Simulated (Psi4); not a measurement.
**CH4MgO (SMILES C[O][MgH]): B3LYP/def2-TZVPPD (density fitting, sweep point 5)**

What is the vertical ionisation energy of CH4MgO at B3LYP/def2-TZVPPD (density fitting, sweep point 5)? The job is set up through a Python script.

The calculation is run with Psi4 1.11.

9 further runs of the same task are left out: 7 that didn't finish, 2 set aside as unsound or not needed.

### Step 1. Starting point

The species is CH4MgO (7 atoms), meant as a singlet with charge 0. As SMILES, `C[O][MgH]`. Geometry: relaxed at PBE0-D4/def2-TZVP.

Bond lengths: C1–O2 1.376 Å, O2–Mg3 1.763 Å, C1–H4 1.100 Å, C1–H5 1.100 Å, C1–H6 1.100 Å, Mg3–H7 1.690 Å. Angles: C1–O2–Mg3 180.0°, O2–C1–H4 111.8°, O2–C1–H5 111.8°, O2–C1–H6 111.8°, O2–Mg3–H7 180.0°, H4–C1–H5 107.0°, H4–C1–H6 107.0°, H5–C1–H6 107.0°.

### Step 2. A single-point energy at B3LYP/def2-TZVPPD (density fitting, sweep point 5)

File calc.py:

```python
import psi4

psi4.set_memory('1600 MB')
psi4.set_num_threads(1)
psi4.core.set_output_file('run.log', False)

molecule = psi4.geometry("""
C     -1.19997609     1.79769646    -0.16894152
O      0.24245186    -0.35734721     0.01757445
Mg     2.09249374    -3.11767016     0.25511303
H     -1.72588687     2.20701114    -2.13765819
H     -0.19199617     3.46632463     0.55161106
H     -2.96762591     1.63990433     0.91311566
H      3.86656862    -5.76442057     0.48282502
units au
symmetry c1
""")

psi4.set_options({
    'basis': 'def2-TZVPPD',
    'puream': True,
    'scf_type': 'df',
    'dft_radial_points': 99,
    'dft_spherical_points': 590,
})

result = psi4.energy("b3lyp")
print(f'b3lyp energy: {result:.10f} Eh')
```

The run is started by

```
$ python calc.py
```

run.log, cut to the lines that bear on the results:

```text
[...]
  Running in c1 symmetry.
[...]
  Nuclear repulsion =   86.250554349048343
[...]
  Multiplicity = 1
[...]
  Nalpha       = 15
  Nbeta        = 15
[...]
    Number of basis functions: 180
[...]
   @DF-RKS iter   1:  -315.49479090904583   -3.84769e-01   5.44130e-03 DIIS/ADIIS
[...]
   @DF-RKS iter   9:  -315.90187625995895   -3.60266e-08   2.66437e-07 DIIS
[...]
    Orbital Energies [Eh]
    ---------------------
    Doubly Occupied:
       1A    -46.816224     2A    -19.074425     3A    -10.193805
       4A     -3.102708     5A     -1.849139     6A     -1.849139
       7A     -1.842399     8A     -0.952666     9A     -0.641963
      10A     -0.433297    11A     -0.420318    12A     -0.420294
      13A     -0.287454    14A     -0.253752    15A     -0.253746
[...]
  @DF-RKS Final Energy:  -315.90187625995895
   => Energetics <=
    Nuclear Repulsion Energy =             86.2505543490483433
    One-Electron Energy =                -608.9547691164657408
    Two-Electron Energy =                 232.7231718657258739
    DFT Exchange-Correlation Energy =     -25.9208333582673447
    Empirical Dispersion Energy =           0.0000000000000000
    VV10 Nonlocal Energy =                  0.0000000000000000
    Total Energy =                       -315.9018762599588399
[...]
 Multipole Moments:
 ------------------------------------------------------------------------------------
     Multipole            Electronic (a.u.)      Nuclear  (a.u.)        Total (a.u.)
 ------------------------------------------------------------------------------------
 L = 1.  Multiply by 2.5417464519 to convert [e a0] to [Debye]
 Dipole X            :          1.8496331           -1.8650541           -0.0154210
 Dipole Y            :         -2.7632290            2.7865159            0.0232869
 Dipole Z            :          0.2391312           -0.2412318           -0.0021006
 Magnitude           :                                                    0.0280089
[...]
```

The script printed:

```text
b3lyp energy: -315.9018762600 Eh
```

It took 31 s on 1 thread of Intel Xeon Platinum 8488C (Sapphire Rapids), shared host; peak memory 1.1 GiB.

### Step 3. The doublet cation at the same level

File job.py:

```python
import psi4

psi4.set_memory('1600 MB')
psi4.set_num_threads(1)
psi4.set_output_file('psi4.out', False)

mol = psi4.geometry("""
1 2
C     -1.19997609     1.79769646    -0.16894152
O      0.24245186    -0.35734721     0.01757445
Mg     2.09249374    -3.11767016     0.25511303
H     -1.72588687     2.20701114    -2.13765819
H     -0.19199617     3.46632463     0.55161106
H     -2.96762591     1.63990433     0.91311566
H      3.86656862    -5.76442057     0.48282502
units bohr
symmetry c1
""")

psi4.set_options({
    'basis': 'def2-TZVPPD',
    'reference': 'uks',
    'puream': True,
    'scf_type': 'df',
    'dft_radial_points': 99,
    'dft_spherical_points': 590,
    'maxiter': 100,
})

energy_value, wavefunction = psi4.energy('b3lyp', return_wfn=True)
print(f'b3lyp energy: {energy_value:.10f} Eh')
```

The run is started by

```
$ python job.py
```

psi4.out, cut to the lines that bear on the results:

```text
[...]
  Running in c1 symmetry.
[...]
  Nuclear repulsion =   86.250554349048343
[...]
  Multiplicity = 2
[...]
  Nalpha       = 15
  Nbeta        = 14
[...]
    Number of basis functions: 180
[...]
   @DF-UKS iter   1:  -315.10335435242393    6.66803e-03   5.38966e-03 DIIS/ADIIS
[...]
   @DF-UKS iter  19:  -315.55358893559685   -9.54040e-07   8.97033e-07 DIIS
[...]
   @S^2 Observed:                7.598857018E-01
[...]
    Orbital Energies [Eh]
    ---------------------
    Alpha Occupied:
       1A    -47.063208     2A    -19.408574     3A    -10.437690
       4A     -3.347473     5A     -2.093250     6A     -2.092598
       7A     -2.089149     8A     -1.267310     9A     -0.903896
      10A     -0.717912    11A     -0.702565    12A     -0.675423
      13A     -0.564674    14A     -0.532736    15A     -0.506846
    Alpha Virtual:
      16A     -0.231596    17A     -0.189273    18A     -0.186629
      19A     -0.137849    20A     -0.093384    21A     -0.089033
      22A     -0.088155    23A     -0.085347    24A     -0.067584
      25A     -0.067405    26A     -0.051728    27A     -0.050224
[...]
  @DF-UKS Final Energy:  -315.55358893559685
   => Energetics <=
    Nuclear Repulsion Energy =             86.2505543490483433
    One-Electron Energy =                -601.1681650044465641
    Two-Electron Energy =                 225.0326358478998543
    DFT Exchange-Correlation Energy =     -25.6686141280985076
    Empirical Dispersion Energy =           0.0000000000000000
    VV10 Nonlocal Energy =                  0.0000000000000000
    Total Energy =                       -315.5535889355968493
[...]
 Multipole Moments:
 ------------------------------------------------------------------------------------
     Multipole            Electronic (a.u.)      Nuclear  (a.u.)        Total (a.u.)
 ------------------------------------------------------------------------------------
 L = 1.  Multiply by 2.5417464519 to convert [e a0] to [Debye]
 Dipole X            :          1.8205122           -1.8650541           -0.0445419
 Dipole Y            :         -2.6933875            2.7865159            0.0931284
 Dipole Z            :          0.1676718           -0.2412318           -0.0735599
 Magnitude           :                                                    0.1267594
[...]
```

On the terminal:

```text
b3lyp energy: -315.5535889356 Eh
```

Wall time 1.9 min (1 thread of Intel Xeon Platinum 8488C (Sapphire Rapids), shared host); peak memory 1.1 GiB.

### Step 4. Outcome

Level: B3LYP/def2-TZVPPD (density fitting, sweep point 5).

```
                                          quantity          value
                      singlet CH4MgO: total energy  -315.90188 Eh
                     singlet CH4MgO: dipole moment         0.07 D
                       singlet CH4MgO: HOMO energy       -6.90 eV
                       singlet CH4MgO: LUMO energy       -0.93 eV
                     singlet CH4MgO: HOMO–LUMO gap        5.98 eV
                      doublet cation: total energy  -315.55359 Eh
doublet cation: HOMO energy (highest over α and β)      -12.77 eV
 doublet cation: LUMO energy (lowest over α and β)      -11.90 eV
                              doublet cation: ⟨S²⟩          0.760
vertical ionisation energy (to the doublet cation)       9.477 eV
```

Removing an electron at fixed nuclei costs 9.48 eV (219 kcal/mol). The negative HOMO energy of the first species, 6.90 eV, lies 2.57 eV below that difference.
